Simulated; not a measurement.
Total energies of `O/C=N/CF`.

Z-matrix (Å, degrees):
```
C
F 1 1.390
N 1 1.410 2 114.3
H 1 1.094 2 106.9 3 -121.4
H 1 1.094 2 106.9 3 121.4
C 3 1.256 1 120.9 2 0.0
O 6 1.336 3 122.1 1 180.0
H 6 1.088 3 126.1 1 -0.0
H 7 0.967 6 107.1 3 -0.0
```

Charge 0, multiplicity 1. All single points use the PBE0-D4/def2-TZVP geometry. It is one conformer, not always the lowest. Basis def2-TZVPP.

RPA on PBE orbitals: Hartree–Fock energy of these orbitals -306.87283 Eh, correlation -1.56913 Eh (frozen core).

| functional | energy without D4 (Eh) | D4 term (kJ/mol) |
| --- | --- | --- |
| LDA (SPW92) | -306.22724 | – |
| PBE | -308.22214 | -12.7 |
| revPBE | -308.46210 | -47.8 |
| B97M-V | -308.48710 | – |
| PBE0 | -308.22587 | -10.5 |
| B3LYP | -308.56079 | -20.3 |
| r2SCANh | -308.38451 | -3.3 |
| r2SCAN0 | -308.35862 | -3.6 |
| BHLYP | -308.40047 | -13.5 |
| CAM-B3LYP | -308.44698 | -10.4 |
| LC-ωPBE | -308.37166 | – |
| ωB97X-V | -308.45624 | – |
| B2PLYP | -308.34452 | – |
| PBE-QIDH | -308.18031 | – |

Question: Give the same for BLYP, r2SCAN, HSE06 (plane-wave form), ωB97M-V. (Best estimate.)

Answer: Computed: 
| functional | energy without D4 (Eh) | D4 term (kJ/mol) |
| --- | --- | --- |
| BLYP | -308.49267 | -29.1 |
| r2SCAN | -308.40266 | -3.2 |
| HSE06 (plane-wave form) | -308.21159 | -9.6 |
| ωB97M-V | -308.45814 | – |

B3LYP takes the VWN-RPA correlation (the form of Gaussian; ORCA's B3LYP/G). HSE06 is the plane-wave form, built on full-range PBE exchange. The double hybrids freeze the cores in their second-order part.

LC-ωPBE has ω = 0.4 bohr⁻¹.

Wall times of runs on this molecule (9 atoms): LC-wPBE/def2-TZVPP single point, 2.8 s; PBE0-D4/def2-TZVPP single point, 3.2 s; wB97X-V/def2-TZVPP single point, 9 s; wB97M-V/def2-TZVPP single point, 12 s; PBE0-D4/def2-TZVP relaxation, 29 s; PBE0-D4/def2-TZVP vibrational analysis, 2.2 min. They ran on 2 threads of Arm Neoverse V1. The hosts were shared with other jobs. The program was a development build.
